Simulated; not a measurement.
in.yaml

```yaml
crystal:
  periodic: [false, false, false]
  atoms:
    - {symbol: Si, position_ang: [0.000000, 0.000000, 0.137036]}
    - {symbol: P, position_ang: [0.000000, 0.000000, -1.595425]}
    - {symbol: H, position_ang: [0.000000, 0.000000, 1.458389]}
basis:
  gaussian: {orbitals: pcseg-2}
magnetization: {spin_polarized: false}
hamiltonian: {xc: {name: PBE0}}
correlation: {method: bccd, electrons: outside_noble_gas}
output: {forces: true}
```

```sh
$ dft run in.yaml --threads 1 --pin off --events-out ev --progress --plain --max-ram 2393MiB
```

The program prints:

```
515 factors; integrals over basis functions are off by at most 1.7e-3 eV
mean field evaluation 1: about -17170.8149 eV, gradient 2.7e1 eV
mean field evaluation 2: about -17170.8187 eV, gradient 2.7e1 eV
mean field evaluation 4: about -17172.4361 eV, gradient 1.2e1 eV
mean field evaluation 8: about -17172.9589 eV, gradient 3.2e-1 eV
mean field evaluation 16: about -17172.9593 eV, gradient 1.1e-6 eV
mean field -17172.95929239 eV, -631.0946137453 hartree, gradient 1.1e-6 eV, S^2 0.000000; 0 other end points of the search recorded, 0 dependent functions left out
10 core orbitals not correlated: weight in the atoms' cores, before any rotation towards them, 1.000 or more for the frozen orbitals, at most 0.000 for the correlated occupied ones
reference -17146.61555642 eV, -630.1264993051 hartree; 5, 5 occupied and 67, 67 virtual orbitals, 515 factors
second order -6.60057858 eV of doubles, -0.14719864 eV of singles
cycle   1  -6.86663695 eV  change   -1.2e-1 eV  update   8.5e-2
cycle   2  -7.06941278 eV  change   -2.0e-1 eV  update   3.0e-2
cycle   3  -7.13931462 eV  change   -7.0e-2 eV  update   1.4e-2
cycle   4  -7.14635474 eV  change   -7.0e-3 eV  update   4.5e-3
cycle   5  -7.14615112 eV  change    2.0e-4 eV  update   1.6e-3
cycle   6  -7.14611369 eV  change    3.7e-5 eV  update   3.8e-4
cycle   7  -7.14621153 eV  change   -9.8e-5 eV  update   1.2e-4
cycle   8  -7.14625609 eV  change   -4.5e-5 eV  update   2.6e-5
cycle   9  -7.14626196 eV  change   -5.9e-6 eV  update   5.9e-6
cycle  10  -7.14625997 eV  change    2.0e-6 eV  update   1.6e-6
the calculation of the forces begins
Total energy: -17153.76181639 eV, -630.3891195149 hartree
Atom 0 at     0.000000     0.000000     0.137036 Å, force    -0.000000    -0.000000     7.183304 eV/Å
Atom 1 at     0.000000     0.000000    -1.595425 Å, force     0.000000     0.000000   -11.196452 eV/Å
Atom 2 at     0.000000     0.000000     1.458389 Å, force     0.000000    -0.000000     4.013148 eV/Å
Dipole moment:    -0.000000     0.000000     0.532204 e Å
```

Forces (eV/Å):
```
Si    0.000   0.000   7.183
P     0.000   0.000 -11.196
H     0.000   0.000   4.013
```

Ran on 1 thread of Arm Neoverse V2, shared host: 5.5 s wall, 0.28 GiB peak host memory.
